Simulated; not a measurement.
# Energy of hypothetical fcc Bi (space group No. 225) less that of rhombohedral A7 Bi, by level of theory

No measured value is used here.

```csv
level (code),value (meV/atom)
PBE,183
PBEsol,136
PBE-D3(BJ),121
r²SCAN,306
```

Density-functional levels without +SOC have no spin–orbit coupling. Each level is taken at its own relaxed cell. The program's density-functional and Hartree–Fock values are scalar-relativistic unless marked +SOC, with PAW data made under PBE.

The program is an electronic-structure code.
